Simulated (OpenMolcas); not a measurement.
# C2H2F2 (SMILES F/C=C\F): a chain of runs, part 2 of 2

OpenMolcas 26.06.

### Step 5. A structure relaxation at CASSCF(6,4)/ANO-L-VDZP (run 10)

Input file mol.xyz:

```xyz
6

F     -0.199190    -0.821790    -1.528300
C      0.374490    -0.151310    -0.527070
C     -0.259750     0.209100     0.574150
F     -1.545990    -0.058330     0.810630
H      1.414280     0.070820    -0.704880
H      0.216170     0.751510     1.375480
```

Input file step10.input:

```
* C2H2F2 CASSCF

&GATEWAY
 Coord = mol.xyz
 Basis = ANO-L-VDZP
 Group = NoSym
>>> COPY $CurrDir/step2.RasOrb $Project.RasOrb
>>> EXPORT MOLCAS_MAXITER=40
>>> Do While

&SEWARD

&RASSCF
 FileOrb = $Project.RasOrb
 Spin = 1
 Nactel = 6 0 0
 Inactive = 13
 Ras2 = 4
 OrbListing = Nothing
 OrbAppear = Compact

&SLAPAF
>>> EndDo
```

The run is started by

```bash
export MOLCAS_MEM=1860
pymolcas step10.input > step10.log
```

What it wrote:

```text
--- Start Module: gateway ---

                                              &GATEWAY

                       available to each process: 1.9 GB of memory, 1 thread

++    Symmetry information:
      ---------------------

                    Character Table for C1

                             E
                    a        1  x, y, xy, Rz, z, xz, Ry, yz, Rx, I
--

++    Basis set information:
      ----------------------

      Basis set label: F.ANO-L...3S2P1D.

      Electronic valence basis set:
      ------------------
      Associated Effective Charge   9.000000 au
      Associated Actual Charge      9.000000 au
      Nuclear Model: Point charge

      Shell  nPrim  nBasis  Cartesian Spherical Contaminant
         s      14       3        X
         p       9       2        X
         d       4       1                 X

      Basis set label: C.ANO-L...3S2P1D.

      Electronic valence basis set:
      ------------------
      Associated Effective Charge   6.000000 au
      Associated Actual Charge      6.000000 au
      Nuclear Model: Point charge

      Shell  nPrim  nBasis  Cartesian Spherical Contaminant
         s      14       3        X
         p       9       2        X
         d       4       1                 X

      Basis set label: F.ANO-L...3S2P1D.

      Electronic valence basis set:
      ------------------
      Associated Effective Charge   9.000000 au
      Associated Actual Charge      9.000000 au
      Nuclear Model: Point charge

      Shell  nPrim  nBasis  Cartesian Spherical Contaminant
         s      14       3        X
         p       9       2        X
         d       4       1                 X

      Basis set label: H.ANO-L...2S1P.

      Electronic valence basis set:
      ------------------
      Associated Effective Charge   1.000000 au
      Associated Actual Charge      1.000000 au
      Nuclear Model: Point charge

      Shell  nPrim  nBasis  Cartesian Spherical Contaminant
         s       8       2        X
         p       4       1        X
--

++    Molecular structure info:
      -------------------------

                    ************************************************
                    **** Cartesian Coordinates / bohr, angstrom ****
                    ************************************************

     Center  Label                x              y              z                     x              y              z
        1      F1              -0.376415      -1.552958      -2.888068             -0.199190      -0.821790      -1.528300
        2      C2               0.707684      -0.285934      -0.996018              0.374490      -0.151310      -0.527070
        3      C3              -0.490856       0.395142       1.084986             -0.259750       0.209100       0.574150
        4      F4              -2.921498      -0.110228       1.531869             -1.545990      -0.058330       0.810630
        5      H5               2.672602       0.133830      -1.332030              1.414280       0.070820      -0.704880
        6      H6               0.408502       1.420148       2.599280              0.216170       0.751510       1.375480

                    ***************************************
                    *    InterNuclear Distances / bohr    *
                    ***************************************

               1 F1            2 C2            3 C3            4 F4            5 H5            6 H6
    1 F1       0.000000
    2 C2       2.521998        0.000000
    3 C3       4.426438        2.496185        0.000000
    4 F4       5.300449        4.426290        2.522522        0.000000
    5 H5       3.816151        2.037158        3.989702        6.289311        0.000000
    6 H6       6.290187        3.990789        2.037786        3.817108        4.715503        0.000000

                    *******************************************
                    *    InterNuclear Distances / angstrom    *
                    *******************************************

               1 F1            2 C2            3 C3            4 F4            5 H5            6 H6
    1 F1       0.000000
    2 C2       1.334584        0.000000
    3 C3       2.342370        1.320924        0.000000
    4 F4       2.804877        2.342292        1.334861        0.000000
    5 H5       2.019420        1.078017        2.111259        3.328160        0.000000
    6 H6       3.328624        2.111835        1.078350        2.019927        2.495336        0.000000

                    **************************************
                    *    Valence Bond Angles / degree    *
                    **************************************
                          Atom centers                 Phi
                      1 F1       2 C2       3 C3       123.79
                      1 F1       2 C2       5 H5       113.23
                      3 C3       2 C2       5 H5       122.98
                      2 C2       3 C3       4 F4       123.76
                      2 C2       3 C3       6 H6       123.01
                      4 F4       3 C3       6 H6       113.23

[... 68 lines left out ...]
      Nuclear repulsion energy =  113.60878531
[... 68 lines left out ...]
                                         RASSCF iterations: Energy and convergence statistics
[... 9 lines left out ...]
      Convergence after 13 iterations
[... 7 lines left out ...]
      Note: transformation to natural orbitals
[... 2 lines left out ...]
      printout of CI-coefficients larger than  0.05 for root  1
      energy=    -275.851697
      conf/sym  1111     Coeff  Weight
[... 3 lines left out ...]
      Natural orbitals and occupation numbers for root  1
[... 3 lines left out ...]
      *                                                    Final results                                                     *
[... 2 lines left out ...]
++    Final optimization conditions:
[... 3 lines left out ...]
      RASSCF energy for state  1                   -275.85169663
[... 9 lines left out ...]
      Final state energy(ies):
[... 2 lines left out ...]
::    RASSCF root number  1 Total energy:   -275.85169663
      Von Neumann Entropy (Root   1) =  0.24472
[... 28 lines left out ...]
      Dipole Moment (debye):
[... 51 lines left out ...]
      Natural orbitals for root   1 are written to the RASORB.1 file
      Spin density orbitals for root   1 are written to the SPDORB.1 file
[... 80 lines left out ...]
 Convergence test a la Schlegel.
 Convergence criterion on gradient/para.<=: 3.0E-04
 Convergence criterion on step/parameter<=: 3.0E-04
 Convergence criterion on energy change <=: 0.0E+00
[... 17 lines left out ...]
  force constant weighted redundant internal coordinates.
[... 16 lines left out ...]
Iter      Energy       Change     Norm      Max    Element    Max     Element     Final Energy Update Update   Index
[... 4 lines left out ...]
       +  Value      Threshold Converged? +  Value      Threshold Converged? +
[... 6 lines left out ...]
 Convergence not reached yet!
[... 107 lines left out ...]
Iter      Energy       Change     Norm      Max    Element    Max     Element     Final Energy Update Update   Index
[... 5 lines left out ...]
       +  Value      Threshold Converged? +  Value      Threshold Converged? +
[... 6 lines left out ...]
 Convergence not reached yet!
[... 58 lines left out ...]
Iter      Energy       Change     Norm      Max    Element    Max     Element     Final Energy Update Update   Index
[... 6 lines left out ...]
       +  Value      Threshold Converged? +  Value      Threshold Converged? +
[... 6 lines left out ...]
 Convergence not reached yet!
[... 58 lines left out ...]
Iter      Energy       Change     Norm      Max    Element    Max     Element     Final Energy Update Update   Index
[... 7 lines left out ...]
       +  Value      Threshold Converged? +  Value      Threshold Converged? +
[... 6 lines left out ...]
 Convergence not reached yet!
[... 58 lines left out ...]
Iter      Energy       Change     Norm      Max    Element    Max     Element     Final Energy Update Update   Index
[... 8 lines left out ...]
       +  Value      Threshold Converged? +  Value      Threshold Converged? +
[... 6 lines left out ...]
 Convergence not reached yet!
[... 58 lines left out ...]
Iter      Energy       Change     Norm      Max    Element    Max     Element     Final Energy Update Update   Index
[... 9 lines left out ...]
       +  Value      Threshold Converged? +  Value      Threshold Converged? +
[... 6 lines left out ...]
 Convergence not reached yet!
[... 58 lines left out ...]
Iter      Energy       Change     Norm      Max    Element    Max     Element     Final Energy Update Update   Index
[... 10 lines left out ...]
       +  Value      Threshold Converged? +  Value      Threshold Converged? +
[... 6 lines left out ...]
 Geometry is converged in   7 iterations to a Minimum Structure
[... 7 lines left out ...]
  Geometrical information of the final structure
[... 2 lines left out ...]
  NOTE: on convergence the final predicted structure will be printed here.
[... 3 lines left out ...]
 * Nuclear coordinates of the final structure / bohr     *
[... 10 lines left out ...]
 * Nuclear coordinates of the final structure / angstrom *
[... 104 lines left out ...]
      Nuclear repulsion energy =  114.08860053
[... 41 lines left out ...]
      highest root included in the CI            1
      max. size of the explicit Hamiltonian     10
--

++    Optimization specifications:
      ----------------------------

      RASSCF algorithm: Conventional
      Maximum number of macro iterations       200
      Maximum number of SX iterations          100
      Threshold for RASSCF energy            1.000E-08
      Threshold for max MO rotation          1.000E-01
      Threshold for max BLB element          1.000E-04
      Level shift parameter                  5.000E-01
      Make Quasi-Newton update
--
      Starting CI array(s) will be read from file

      File JOBOLD not found -- use JOBIPH.
      The MO-coefficients are taken from the file:
      JOBIPH
      Title:(No title given)

      Total molecular charge    0.00

      ************************************************************************************************************************
      *                                            Wave function control section                                             *
      ************************************************************************************************************************

                                         RASSCF iterations: Energy and convergence statistics
                                         ----------------------------------------------------

          iter iter root      energy       change     param      element    value   shift minimum  type update hh:mm:ss
 Nr of preliminary CI iterations:   1
        1   1    5    1  -275.85214315    0.00E+00   4.17E-05    7  24 1  9.57E-05   0.05   0.00    SX    NO    0:00:00
        2   1    5    1  -275.85214322   -7.11E-08* -3.34E-05    7  24 1  3.83E-05   0.05   0.00    SX    NO    0:00:00
        3   1    4    1  -275.85214323   -7.88E-09  -3.99E-05    7  24 1  1.53E-05   0.05   0.00    SX    NO    0:00:00
        4   1    4    1  -275.85214323   -1.48E-09  -5.62E-05    7  24 1  6.56E-06   0.05   0.00    SX    NO    0:00:00
      Convergence after  4 iterations
        5   1    4    1  -275.85214323   -4.33E-10  -5.62E-05   16  28 1 -2.98E-06   0.05   0.00    SX    NO    0:00:00

      ************************************************************************************************************************
                                                      Wave function printout:
                       occupation of active orbitals, and spin coupling of open shells (u,d: Spin up or down)
      ************************************************************************************************************************

      Note: transformation to natural orbitals
      has been made, which may change the order of the CSFs.

      printout of CI-coefficients larger than  0.05 for root  1
      energy=    -275.852143
      conf/sym  1111     Coeff  Weight
             1  2220   0.97877 0.95798
             3  2202  -0.20352 0.04142

      Natural orbitals and occupation numbers for root  1
      sym 1:   1.999109   1.999700   1.917159   0.084032

      ************************************************************************************************************************
      *                                                    Final results                                                     *
      ************************************************************************************************************************

++    Final optimization conditions:
      ------------------------------

      Average CI energy                            -275.85214323
      RASSCF energy for state  1                   -275.85214323
      Super-CI energy                                -0.00000000
      RASSCF energy change                           -0.00000000
      Max change in MO coefficients               4.331E-05
      Max non-diagonal density matrix element    -5.621E-05
      Maximum BLB matrix element                 -2.975E-06
      (orbital pair  16,  28 in symmetry   1)
      Norm of electronic gradient            9.109E-06
--

      Final state energy(ies):
      ------------------------

::    RASSCF root number  1 Total energy:   -275.85214323
      Von Neumann Entropy (Root   1) =  0.25150

      Mulliken population analysis for root number:  1
      -----------------------------------------------

++    Molecular charges:
      ------------------

      Mulliken charges per centre
      ---------------------------

                F1      C2      C3      F4      H5      H6
      Total    9.2978  5.6722  5.6722  9.2978  1.0301  1.0301

      N-E     -0.2978  0.3278  0.3278 -0.2978 -0.0301 -0.0301

      Total electronic charge=   32.000000

      Total            charge=   -0.000000
--

      Expectation values of various properties for root number:  1
      -----------------------------------------------------------

++    Molecular properties:
      ---------------------

      Charge (e):
                      =   -0.0000
      Dipole Moment (debye):
      Origin of the operator (angstrom)=   -0.4739   -0.2390   -0.1949
                   X=  2.4627E+00               Y=  1.2419E+00               Z=  1.0125E+00           Total=  2.9381E+00
      Quadrupole Moment (debye*angstrom):
      Origin of the operator (angstrom)=   -0.4739   -0.2390   -0.1949
                  XX= -2.0915E+01              XY=  9.9418E-01              XZ=  9.0765E-01              YY= -2.2269E+01
                  YZ=  3.1562E-01              ZZ= -2.2635E+01
      In traceless form (debye*angstrom)
                  XX=  1.5372E+00              XY=  1.4913E+00              XZ=  1.3615E+00              YY= -4.9359E-01
                  YZ=  4.7344E-01              ZZ= -1.0436E+00
--

      LoProp population analysis for root number:  1
      -----------------------------------------------

++    LoProp analysis:
      ----------------

++    Static properties:
      ------------------

      LoProp Charges per center

                   F1       C2       C3       F4       H5       H6
      Nuclear      9.0000   6.0000   6.0000   9.0000   1.0000   1.0000
      Electronic  -9.3140  -5.8250  -5.8250  -9.3140  -0.8610  -0.8610

      Total       -0.3140   0.1750   0.1750  -0.3140   0.1390   0.1390
--

      Natural Bond Order analysis for root number:  1

++    Natural Bond Order analysis
      ---------------------------
      Based on LoProp computed density
      -------------------------------------------------------------------------------------
      Atom A       Atom B       Bond Order
        C2           C3             0.780
      -------------------------------------------------------------------------------------
      NBO located      1.560 electrons involved in    1 bonds.
      NBO located      0.999 non-bonded electrons on atom F1
      NBO located      0.980 non-bonded electrons on atom C2
      NBO located      0.976 non-bonded electrons on atom C3
      NBO located      0.999 non-bonded electrons on atom F4
      NBO located      0.991 non-bonded electrons on atom F4
      NBO located      0.989 non-bonded electrons on atom F4
      The remaining   10.360 electrons are to be considered as diffuse
--

--

      Average orbitals are written to the RASORB file
      Natural orbitals for root   1 are written to the RASORB.1 file
      Spin density orbitals for root   1 are written to the SPDORB.1 file

--- Stop Module: last_energy /rc=_RC_ALL_IS_WELL_ ---
--- Module last_energy spent 8 seconds ---

>>> END DO

.##################.
.# Happy landing! #.
.##################.

    Timing: Wall=272.44 User=261.68 System=10.02
```

Wall time 4.6 min (1 thread of AMD EPYC 7R43 (Zen 3), shared host); peak memory 0.41 GiB.

The path in brief:

```
step  energy from the first frame kept (eV)  largest force (eV/Å)
   0                                 0.0000                1.0714
   1                                -0.0096                0.3166
   2                                -0.0116                0.0713
   3                                -0.0114                0.1236
   4                                -0.0120                0.0445
   5                                -0.0121                0.0202
   6                                -0.0122                0.0112
```

After the run. Bond lengths: F1–C2 1.327 Å, C2–C3 1.332 Å, C3–F4 1.327 Å, C2–H5 1.078 Å, C3–H6 1.078 Å. Angles: F1–C2–C3 122.5°, C2–C3–F4 122.5°, F1–C2–H5 114.9°, C3–C2–H5 122.6°, C2–C3–H6 122.6°, F4–C3–H6 114.9°.

### Step 6. Overview of the runs

```
run                                                                                     level  swaps      task    energy (Eh)  dipole moment (D) of the reference  wall time
  1                                                                               HF/ANO-L-MB      –    energy    -275.431999                                2.48      3.6 s
  2                                                CASSCF(6,4)/ANO-L-VDZP (6 states averaged)      2   excited    -275.837487                                3.11       44 s
  3                   PC-NEVPT2(6,4)/ANO-L-VDZP (pt2 variant QD-PC-NEVPT2, 6 states averaged)      0   excited    -276.467994                                3.11       15 s
  4                                                CASSCF(6,4)/ANO-L-VDZP (6 states averaged)      0   excited    -275.837489                                3.11       13 s
  5  CASPT2[IPEA 0.1](6,4)/ANO-L-VDZP (ipea shift 0.1 Eh, pt2 variant RMS, 6 states averaged)      0   excited    -276.465399                                3.11       17 s
  6                                                                    MRACPF(6,4)/ANO-L-VDZP      0   excited    -276.492062                                2.93    2.8 min
  7                                        MC-PDFT[tOPBE](6,4)/ANO-L-VDZP (6 states averaged)      0   excited    -276.985661                                3.11       27 s
  8                                     MC-PDFT[ftrevPBE](6,4)/ANO-L-VDZP (6 states averaged)      0   excited    -277.157799                                   –       27 s
  9            RASPT2(6,6)/ANO-L-VDZP (ipea shift 0.25 Eh, pt2 variant SS, 6 states averaged)      0   excited  not converged                                   –       65 s
 10                                                                    CASSCF(6,4)/ANO-L-VDZP      0  optimise    -275.852143                                2.94    4.6 min
```

### Step 7. What came out

This closing draws on all 2 parts.

| quantity | value |
| --- | --- |
| run 10, CASSCF(6,4)/ANO-L-VDZP: total energy at the end | -275.85214 Eh |
| run 10, CASSCF(6,4)/ANO-L-VDZP: dipole moment (CASSCF density) | 2.94 D |

In run 1 the basis is minimal, so the values are rough. All runs together took 11 min, the longest 4.6 min. 1 of the 10 runs did not end normally.
